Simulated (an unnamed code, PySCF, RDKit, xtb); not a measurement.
# [SiNH3]−: from the formula to a structure

Only the formula [SiNH3]− is given (charge -1, odd number of electrons). Aim: find the structure of lowest free energy at 298.15 K, then its properties.

The funnel: GFN2-xTB relaxations, single points with a density functional, relaxations at PBE0-D4/def2-TZVPD, harmonic vibrations, and a last energy at a higher level. All values are calculated.

3 further runs of the same task are left out: 3 set aside as unsound or not needed.

## 1. Candidates

A program enumerates the bonding patterns with one Lewis structure each (two rings at most, one unusual centre or charged pair), with their diastereomers. O–O, O–halogen and N–halogen bonds and N–N–N chains are not drawn. That gives 1 candidate.

```csv
label,SMILES,spin
c893,[NH-][SiH2],doublet
```

Candidates are built by distance geometry, with a force field where one applies, in up to four conformers (letters a to d). 10 starts with atoms placed at random are added, to find patterns that the rules miss.

## 2. Cheap relaxation of all starts

All 11 starts are relaxed the same way. One of them, c056 (atoms placed at random), in full:

Contents of start.xyz:

```xyz
5
c056
N     -0.690900    -0.855730    -0.632280
Si     1.043850    -0.476260    -0.871100
H     -0.286060    -0.800400     0.572930
H      0.669890    -0.050270     0.552280
H     -0.408380     0.462040    -1.467570
```

Started as:

```sh
$ xtb start.xyz --gfn 2 --opt --chrg -1 --uhf 1
```

The log of the run, shortened:

```text
* xtb version 6.7.1
[...]
          :  # basis functions                  17          :
[...]
          :  # electrons                        13          :
[...]
          :  Hamiltonian                  GFN2-xTB          :
[...]
          :  net charge                         -1          :
          :  unpaired electrons                  1          :
[...]
   *** convergence criteria satisfied after 14 iterations ***
[...]
   *** GEOMETRY OPTIMIZATION CONVERGED AFTER 29 ITERATIONS ***
[...]
   *** convergence criteria satisfied after 3 iterations ***
[...]
         ::                     SUMMARY                     ::
         :::::::::::::::::::::::::::::::::::::::::::::::::::::
         :: total energy              -6.275132847122 Eh    ::
         :: gradient norm              0.000140092350 Eh/a0 ::
         :: HOMO-LUMO gap              3.429558368542 eV    ::
         ::.................................................::
         :: SCC energy                -6.329432517155 Eh    ::
         :: -> isotropic ES            0.160359446747 Eh    ::
         :: -> anisotropic ES          0.005185101038 Eh    ::
         :: -> anisotropic XC          0.002099249846 Eh    ::
         :: -> dispersion             -0.003577996799 Eh    ::
         :: repulsion energy           0.054299670033 Eh    ::
         :: add. restraining           0.000000000000 Eh    ::
         :: total charge              -1.000000000000 e     ::
         :::::::::::::::::::::::::::::::::::::::::::::::::::::
[...]
         7        1.0000           -0.0050906              -0.1385 (HOMO)
         8                          0.1209434               3.2910 (LUMO)
[...]
     #   Z          covCN         q      C6AA      α(0)
     1   7 N        1.681    -0.590    37.179     9.008
     2  14 Si       2.621     0.184   189.850    30.251
     3   1 H        0.862     0.008     2.944     2.687
     4   1 H        0.891    -0.302    23.048     7.513
     5   1 H        0.905    -0.300    22.522     7.425
[...]
     #   Z sym  total        # sym  WBO       # sym  WBO       # sym  WBO
 ---------------------------------------------------------------------------
     1   7 N    2.842 --     2 Si   1.759     3 H    0.988
     2  14 Si   3.401 --     1 N    1.759     5 H    0.820     4 H    0.811
     3   1 H    1.000 --     1 N    0.988
     4   1 H    0.908 --     2 Si   0.811
     5   1 H    0.910 --     2 Si   0.820
 ---------------------------------------------------------------------------
[...]
molecular dipole:
                 x           y           z       tot (Debye)
 q only:        0.313       0.351       0.866
   full:        0.387       0.846       1.144       3.747
molecular quadrupole (traceless):
[...]
          | TOTAL ENERGY               -6.275132847122 Eh   |
          | GRADIENT NORM               0.000140092350 Eh/α |
          | HOMO-LUMO GAP               3.429558368542 eV   |
           -------------------------------------------------
[...]
```

## 3. The minima found

11 of the 11 relaxations converged; 7 ended on a minimum already found. 4 distinct structures remain:

```csv
label,start,SMILES after,spin,energy (kcal/mol)
c056,random and drawn,[NH-][SiH2],doublet,0.0
c697,random,[NH-][SiH2],doublet,0.6
c483,random,[NH2][SiH] ‡,doublet,39.0
c641,random,[NH2][SiH] ‡,doublet,39.0
```

‡ marks the bonded skeleton alone, with all bonds drawn single: no Lewis structure was assigned that passes a check against the bond lengths.

GFN2-xTB has no spin polarisation, so it can't rank spin states and is rough for open shells.

## 4. Single points on the low minima

A choice of the minima (the low ones first, few conformers of a pattern, up to a cap) and the lowest that fell apart get a single point at r2SCAN-D4/def2-SVPD on the tight-binding geometry, and one at HF/STO-3G for comparison. The first, c056:

Contents of input.yaml:

```yaml
crystal:
  periodic: [false, false, false]
  atoms:
    - {symbol: N, position_ang: [-0.864699, -1.088903, -0.220695]}
    - {symbol: Si, position_ang: [0.489686, -0.249714, -0.696388]}
    - {symbol: H, position_ang: [-0.717482, -1.703133, 0.582237]}
    - {symbol: H, position_ang: [1.288384, 0.611318, 0.285231]}
    - {symbol: H, position_ang: [0.132511, 0.709813, -1.796126]}
basis:
  gaussian: {orbitals: def2-SVPD}
hamiltonian: {xc: r2scan, dispersion: d4}
scf: {lower_state_search: "off"}
total_charge: -1
magnetization: {spin_polarized: true, initial_magnetization: 1}
```

Started as:

```sh
$ dft run input.yaml --threads 2 --pin off --max-ram 4350MiB --events-out events.jsonl --progress --plain --runs-dir runs
```

The log of the run, shortened:

```text
Warning: RAYON_NUM_THREADS=2 ignored (pool sized by the plan → 2); use --threads N
Functional definition: r2SCAN
  name "r2SCAN"
[...]
595 factors; their error is unknown
[...]
mean field -9410.40601652 eV, -345.8260425048 hartree, gradient 6.0e-6 eV, S^2 0.757673; 0 other end points of the search recorded, 0 dependent functions left out
reference -9410.40603313 eV, -345.8260431153 hartree; 13, 12 occupied and 55, 56 virtual orbitals, 595 factors
Total energy: -9410.42757632 eV, -345.8268348128 hartree
Checks for a lower state left out: stability, starts, cluster_reference, orbital_swaps, neighbouring_geometries, increment
```

It took 4 s on 2 threads of AMD EPYC (Zen 3), shared host.

Relative energies in kcal/mol, each column from its lowest structure that stays in one piece:

```csv
label,SMILES,spin,GFN2-xTB,HF/STO-3G,r2SCAN-D4/def2-SVPD
c483,[NH2][SiH] ‡,doublet,39.0,0.0,0.0
c056,[NH-][SiH2],doublet,0.0,10.0,0.1
c641,[NH2][SiH] ‡,doublet,39.0,1.8,2.4
c697,[NH-][SiH2],doublet,0.6,34.2,7.4
```

‡ marks the bonded skeleton alone, with all bonds drawn single: no Lewis structure was assigned that passes a check against the bond lengths.

## 5. Third filter: density-functional geometries

4 candidates are relaxed at PBE0-D4/def2-TZVPD (chosen among the lowest in one piece). The first, c483:

Contents of input.yaml:

```yaml
crystal:
  periodic: [false, false, false]
  atoms:
    - {symbol: "N", position_ang: [0.266208, -0.064199, 0.689675]}
    - {symbol: Si, position_ang: [0.308381, 0.038739, -1.110584]}
    - {symbol: H, position_ang: [0.929621, -0.736834, 1.079258]}
    - {symbol: H, position_ang: [1.781707, 0.043144, -1.285974]}
    - {symbol: H, position_ang: [-0.655127, -0.350370, 1.007105]}
basis:
  gaussian:
    orbitals: def2-TZVPD
total_charge: -1
magnetization:
  spin_polarized: true
  initial_magnetization: 1
hamiltonian:
  xc: {name: PBE0}
  dispersion: d4
relax:
  f_tol: 0.003
```

Started as:

```sh
$ dft run input.yaml --threads 2 --pin off --max-ram 4350MiB --events-out events.jsonl --progress --plain --runs-dir runs
```

The log of the run, shortened:

```text
Warning: RAYON_NUM_THREADS=2 ignored (pool sized by the plan → 2); use --threads N
[...]
Functional definition: PBE0
  name "PBE0"
[...]
628 factors; their error is unknown
[...]
mean field -9411.46339901 eV, -345.8649005945 hartree, gradient 1.7e-5 eV, S^2 0.759865; 0 other end points of the search recorded, 0 dependent functions left out
[...]
reference -9411.46343077 eV, -345.8649017616 hartree; 13, 12 occupied and 94, 95 virtual orbitals, 628 factors
relax step   1: F+E_penalty+E_count = -9411.53542060 eV  Δ(F+E_penalty+E_count) = +0.000e0 eV  max|allowed force component| = 1.165e0 eV/Å  Δτ_max = 0.0000 Å  (31 SCF iters, accepted)
[...]
relax step   5: F+E_penalty+E_count = -9411.59274930 eV  Δ(F+E_penalty+E_count) = -2.358e-4 eV  max|allowed force component| = 3.320e-3 eV/Å  Δτ_max = 0.0127 Å  (35 SCF iters, accepted)
[...]
relax step   6: F+E_penalty+E_count = -9411.59275232 eV  Δ(F+E_penalty+E_count) = -3.021e-6 eV  max|allowed force component| = 1.786e-3 eV/Å  Δτ_max = 0.0016 Å  (28 SCF iters, accepted)
628 factors; their error is unknown
[...]
mean field -9411.52088125 eV, -345.8670130279 hartree, gradient 2.1e-5 eV, S^2 0.759587; 1 other end points of the search recorded, 0 dependent functions left out
[...]
reference -9411.52091186 eV, -345.8670141528 hartree; 13, 12 occupied and 94, 95 virtual orbitals, 628 factors
Total energy: -9411.59278293 eV, -345.8696553660 hartree
Atom 0 at     0.251155    -0.080160     0.681563 Å, force     0.001701    -0.001786     0.001552 eV/Å
Atom 1 at     0.268056     0.077751    -1.148695 Å, force    -0.000066     0.000016     0.000095 eV/Å
Atom 2 at     0.945935    -0.706471     1.070323 Å, force    -0.000360     0.001479    -0.001062 eV/Å
Atom 3 at     1.817205     0.010379    -1.258329 Å, force    -0.000084    -0.000085    -0.000028 eV/Å
Atom 4 at    -0.651561    -0.371019     1.034618 Å, force    -0.001191     0.000375    -0.000557 eV/Å
Dipole moment:     0.000578    -0.280851     0.758290 e Å
```

It took 40 s on 2 threads of AMD EPYC (Zen 3), shared host.

Energy change by step (eV): 0.0000, -0.0466, -0.0567, -0.0571, -0.0573, -0.0573.

After the run. Bond lengths: N1–Si2 1.837 Å, N1–H3 1.013 Å, Si2–H4 1.554 Å, N1–H5 1.012 Å. Angles: N1–Si2–H4 94.3°, Si2–N1–H3 115.4°, Si2–N1–H5 112.4°, H3–N1–H5 107.5°.

## 6. The relaxed candidates

```csv
label,spin,r2SCAN-D4/def2-SVPD (kcal/mol),"PBE0-D4/def2-TZVPD, relaxed (kcal/mol)",time,note
c641,doublet,2.4,0.0,2 min,same minimum as c483
c483,doublet,0.0,0.0,40 s,
c056,doublet,0.1,3.4,48 s,
c697,doublet,7.4,3.4,1.7 min,same minimum as c056
```

c641: Bond lengths: N1–Si2 1.837 Å, Si2–H3 1.554 Å, N1–H4 1.013 Å, N1–H5 1.012 Å. Angles: N1–Si2–H3 94.3°, Si2–N1–H4 115.4°, Si2–N1–H5 112.3°, H4–N1–H5 107.5°.

c483: Bond lengths: N1–Si2 1.837 Å, N1–H3 1.013 Å, Si2–H4 1.554 Å, N1–H5 1.012 Å. Angles: N1–Si2–H4 94.3°, Si2–N1–H3 115.4°, Si2–N1–H5 112.4°, H3–N1–H5 107.5°.

c056: Bond lengths: N1–Si2 1.674 Å, N1–H3 1.018 Å, Si2–H4 1.541 Å, Si2–H5 1.521 Å. Angles: N1–Si2–H4 118.2°, N1–Si2–H5 109.7°, Si2–N1–H3 112.9°, H4–Si2–H5 101.6°.

c697: Bond lengths: N1–Si2 1.674 Å, Si2–H3 1.521 Å, N1–H4 1.018 Å, Si2–H5 1.541 Å. Angles: N1–Si2–H3 109.6°, N1–Si2–H5 118.2°, Si2–N1–H4 112.9°, H3–Si2–H5 101.6°.

## 7. Are they minima? Harmonic frequencies

The lowest few in one piece go on as finalists. Harmonic vibrations at PBE0-D4/def2-TZVPD test each finalist and give the zero-point energy and the thermal terms. The first, c483:

Contents of input.yaml:

```yaml
basis:
  gaussian:
    orbitals: def2-TZVPD
crystal:
  periodic: [false, false, false]
  atoms:
    - {symbol: "N", position_ang: [0.251155, -0.080160, 0.681563]}
    - {symbol: Si, position_ang: [0.268056, 0.077751, -1.148695]}
    - {symbol: H, position_ang: [0.945935, -0.706471, 1.070323]}
    - {symbol: H, position_ang: [1.817205, 0.010379, -1.258329]}
    - {symbol: H, position_ang: [-0.651561, -0.371019, 1.034618]}
magnetization:
  spin_polarized: true
  initial_magnetization: 1
hamiltonian:
  xc: {name: PBE0}
  dispersion: d4
phonons: {}
scf:
  lower_state_search: "off"
total_charge: -1
```

Started as:

```sh
$ dft run input.yaml --threads 2 --pin off --max-ram 4350MiB --events-out events.jsonl --progress --plain --runs-dir runs
```

The log of the run, shortened:

```text
Warning: RAYON_NUM_THREADS=2 ignored (pool sized by the plan → 2); use --threads N
Functional definition: PBE0
  name "PBE0"
[...]
628 factors; their error is unknown
[...]
mean field -9411.52088174 eV, -345.8670130459 hartree, gradient 2.5e-6 eV, S^2 0.759587; 0 other end points of the search recorded, 0 dependent functions left out
[...]
reference -9411.52091236 eV, -345.8670141713 hartree; 13, 12 occupied and 94, 95 virtual orbitals, 628 factors
[...]
628 factors; their error is unknown
mean field -9411.52069969 eV, -345.8670063559 hartree, gradient 1.6e-6 eV, S^2 0.759582; 0 other end points of the search recorded, 0 dependent functions left out
[...]
reference -9411.52073031 eV, -345.8670074809 hartree; 13, 12 occupied and 94, 95 virtual orbitals, 628 factors
[...]
628 factors; their error is unknown
[...]
mean field -9411.52085988 eV, -345.8670122425 hartree, gradient 1.5e-6 eV, S^2 0.759586; 0 other end points of the search recorded, 0 dependent functions left out
[...]
reference -9411.52089050 eV, -345.8670133679 hartree; 13, 12 occupied and 94, 95 virtual orbitals, 628 factors
Total energy: -9411.59278344 eV, -345.8696553848 hartree
Atom 0 at     0.251155    -0.080160     0.681563 Å, force     0.001709    -0.001808     0.001573 eV/Å
Atom 1 at     0.268056     0.077751    -1.148695 Å, force    -0.000074     0.000020     0.000090 eV/Å
Atom 2 at     0.945935    -0.706471     1.070323 Å, force    -0.000369     0.001495    -0.001075 eV/Å
Atom 3 at     1.817205     0.010379    -1.258329 Å, force    -0.000078    -0.000087    -0.000025 eV/Å
Atom 4 at    -0.651561    -0.371019     1.034618 Å, force    -0.001188     0.000381    -0.000563 eV/Å
Dipole moment:     0.000578    -0.280852     0.758291 e Å
Vibrations: 285.15 494.00 656.29 675.22 927.18 1552.84 1842.74 3508.42 3607.54 cm⁻¹, zero-point energy 0.839955 eV
Checks for a lower state left out: stability, starts, cluster_reference, orbital_swaps, neighbouring_geometries, increment
```

Run time: 1.8 min. Hardware: 2 threads of AMD EPYC (Zen 3), shared host.

## 8. Thermal terms of the finalists

At 298.15 K and 1 atm, ideal gas, rigid rotor and harmonic oscillator:

```csv
label,SMILES,spin,point group,lowest mode (cm⁻¹),zero-point (kcal/mol),G − E (kcal/mol)
c483,[NH2][SiH] ‡,doublet,C1,285,19.4,3.5
c056,[NH-][SiH2],doublet,C1,410,16.8,1.1
```

Chiral structures get −RT ln 2 for their mirror image.

‡ marks the bonded skeleton alone, with all bonds drawn single: no Lewis structure was assigned that passes a check against the bond lengths.

## 9. Energies at the top level

Single points at CCSD(T)/def2-SVPD + MP2/def2-TZVPPD - MP2/def2-SVPD on the refined geometries decide the order.

c483, CCSD(T)/def2-SVPD:

Contents of input.yaml:

```yaml
crystal:
  periodic: [false, false, false]
  atoms:
    - {symbol: N, position_ang: [0.251155, -0.080160, 0.681563]}
    - {symbol: Si, position_ang: [0.268056, 0.077751, -1.148695]}
    - {symbol: H, position_ang: [0.945935, -0.706471, 1.070323]}
    - {symbol: H, position_ang: [1.817205, 0.010379, -1.258329]}
    - {symbol: H, position_ang: [-0.651561, -0.371019, 1.034618]}
basis:
  gaussian:
    orbitals: def2-SVPD
total_charge: -1
magnetization:
  spin_polarized: true
  initial_magnetization: 1
correlation:
  method: ccsd_t
  frozen_orbitals: {H: 0, Si: 5, "N": 1}
scf:
  omitted_lower_state_checks: [cluster_reference]
```

Started as:

```sh
$ dft run input.yaml --threads 2 --pin off --max-ram 4350MiB --events-out events.jsonl --progress --plain --runs-dir runs
```

The log of the run, shortened:

```text
Warning: RAYON_NUM_THREADS=2 ignored (pool sized by the plan → 2); use --threads N
Functional definition: HF
  name "HF"
[...]
662 factors; integrals over basis functions are off by at most 1.1e-3 eV
[...]
mean field -9386.61020704 eV, -344.9515626358 hartree, gradient 2.9e-6 eV, S^2 0.782429; 0 other end points of the search recorded, 0 dependent functions left out
6 core orbitals not correlated: weight in the atoms' cores, before any rotation towards them, 1.000 or more for the frozen orbitals, at most 0.000 for the correlated occupied ones
reference -9386.61020704 eV, -344.9515626358 hartree; 7, 6 occupied and 55, 56 virtual orbitals, 662 factors
second order -7.73265113 eV of doubles, -0.00000000 eV of singles
cycle   1  -8.19984106 eV  change   -4.7e-1 eV  update   8.2e-2
[...]
cycle  12  -8.54844283 eV  change    5.5e-6 eV  update   9.2e-6
perturbative correction -0.29137407 eV, -0.0107077995 hartree
Total energy: -9395.45002393 eV, -345.2764199148 hartree
Checks for a lower state left out: cluster_reference
```

It took 11 s on 2 threads of AMD EPYC (Zen 3), shared host.

## 10. c483 at MP2/def2-TZVPPD

Contents of input.yaml:

```yaml
crystal:
  periodic: [false, false, false]
  atoms:
    - {symbol: "N", position_ang: [0.251155, -0.080160, 0.681563]}
    - {symbol: Si, position_ang: [0.268056, 0.077751, -1.148695]}
    - {symbol: H, position_ang: [0.945935, -0.706471, 1.070323]}
    - {symbol: H, position_ang: [1.817205, 0.010379, -1.258329]}
    - {symbol: H, position_ang: [-0.651561, -0.371019, 1.034618]}
basis:
  gaussian: {orbitals: def2-TZVPPD.json}
total_charge: -1
magnetization: {spin_polarized: true, initial_magnetization: 1}
correlation: {method: mp2, frozen_orbitals: {H: 0, Si: 5, "N": 1}}
```

The basis set def2-TZVPPD is read from a file made from the Basis Set Exchange's data (not shown).

Started as:

```sh
$ dft run input.yaml --threads 2 --pin off --max-ram 4350MiB --events-out events.jsonl --progress --plain --runs-dir runs
```

The log of the run:

```text
Warning: RAYON_NUM_THREADS=2 ignored (pool sized by the plan → 2); use --threads N
Functional definition: HF
  name "HF"
  exchange = exact_x
  correlation = 0
777 factors; integrals over basis functions are off by at most 1.2e-3 eV
mean field evaluation 1: about -9389.8521 eV, gradient 1.2e1 eV
mean field evaluation 2: about -9389.8524 eV, gradient 1.2e1 eV
mean field evaluation 4: about -9391.1624 eV, gradient 2.3e0 eV
mean field evaluation 8: about -9391.2292 eV, gradient 1.8e-1 eV
mean field -9391.23054941 eV, -345.1213570860 hartree, gradient 1.4e-6 eV, S^2 0.783965; 0 other end points of the search recorded, 0 dependent functions left out
6 core orbitals not correlated: weight in the atoms' cores, before any rotation towards them, 1.000 or more for the frozen orbitals, at most 0.000 for the correlated occupied ones
reference -9391.23054941 eV, -345.1213570860 hartree; 7, 6 occupied and 123, 124 virtual orbitals, 777 factors
second order -9.20471121 eV of doubles, -0.00000000 eV of singles
Total energy: -9400.43526061 eV, -345.4596239836 hartree
```

Wall time 5.4 s (2 threads of AMD EPYC (Zen 3), shared host).

## 11. c056 at CCSD(T)/def2-SVPD

Contents of input.yaml:

```yaml
crystal:
  periodic: [false, false, false]
  atoms:
    - {symbol: "N", position_ang: [-0.854748, -1.116545, -0.238803]}
    - {symbol: Si, position_ang: [0.510585, -0.286221, -0.736672]}
    - {symbol: H, position_ang: [-0.705351, -1.648023, 0.616595]}
    - {symbol: H, position_ang: [1.250596, 0.583730, 0.298007]}
    - {symbol: H, position_ang: [0.127318, 0.746440, -1.784868]}
basis:
  gaussian: {orbitals: def2-SVPD}
total_charge: -1
magnetization: {spin_polarized: true, initial_magnetization: 1}
correlation: {method: ccsd_t, frozen_orbitals: {H: 0, Si: 5, "N": 1}}
scf: {omitted_lower_state_checks: [cluster_reference]}
```

Started as:

```sh
$ dft run input.yaml --threads 2 --pin off --max-ram 4350MiB --events-out events.jsonl --progress --plain --runs-dir runs
```

The log of the run, shortened:

```text
Warning: RAYON_NUM_THREADS=2 ignored (pool sized by the plan → 2); use --threads N
Functional definition: HF
  name "HF"
[...]
661 factors; integrals over basis functions are off by at most 1.2e-3 eV
[...]
mean field -9386.29306971 eV, -344.9399080539 hartree, gradient 2.4e-6 eV, S^2 0.784343; 0 other end points of the search recorded, 0 dependent functions left out
6 core orbitals not correlated: weight in the atoms' cores, before any rotation towards them, 1.000 or more for the frozen orbitals, at most 0.000 for the correlated occupied ones
reference -9386.29306971 eV, -344.9399080539 hartree; 7, 6 occupied and 55, 56 virtual orbitals, 661 factors
second order -7.95330451 eV of doubles, -0.00000000 eV of singles
cycle   1  -8.26670135 eV  change   -3.1e-1 eV  update   9.2e-2
[...]
cycle  13  -8.65540138 eV  change   -1.2e-5 eV  update   7.5e-6
perturbative correction -0.33674813 eV, -0.0123752656 hartree
Total energy: -9395.28521922 eV, -345.2703634533 hartree
Checks for a lower state left out: cluster_reference
```

It took 11 s on 2 threads of AMD EPYC (Zen 3), shared host.

## 12. The ranking

Energies in kcal/mol from c483; G adds the thermal terms to the CCSD(T)/def2-SVPD + MP2/def2-TZVPPD - MP2/def2-SVPD energy. The columns left of the relaxed level are at the tight-binding geometries.

```csv
label,SMILES,spin,GFN2-xTB,HF/STO-3G,r2SCAN-D4/def2-SVPD,PBE0-D4/def2-TZVPD,HF/def2-SVPD,MP2/def2-SVPD,CCSD(T)/def2-SVPD + MP2/def2-TZVPPD - MP2/def2-SVPD,G,share at equilibrium,T1
c483,[NH2][SiH] ‡,doublet,0.0,0.0,0.0,0.0,0.0,0.0,0.0,0.0,89.7 %,0.019
c056,[NH-][SiH2],doublet,-39.0,10.0,0.1,3.4,7.3,2.2,3.6,1.3,10.3 %,0.021
```

‡ marks the bonded skeleton alone, with all bonds drawn single: no Lewis structure was assigned that passes a check against the bond lengths.

Lowest found: c483, `[NH2][SiH]` ‡, a doublet of point group C1. Bond lengths: N1–Si2 1.837 Å, N1–H3 1.013 Å, Si2–H4 1.554 Å, N1–H5 1.012 Å. Angles: N1–Si2–H4 94.3°, Si2–N1–H3 115.4°, Si2–N1–H5 112.4°, H3–N1–H5 107.5°.

```xyz
5

N     0.2512   -0.0802    0.6816
Si    0.2681    0.0778   -1.1487
H     0.9459   -0.7065    1.0703
H     1.8172    0.0104   -1.2583
H    -0.6516   -0.3710    1.0346
```

‡ marks the bonded skeleton alone, with all bonds drawn single: no Lewis structure was assigned that passes a check against the bond lengths.

(Part 1 of 2 ends here.)
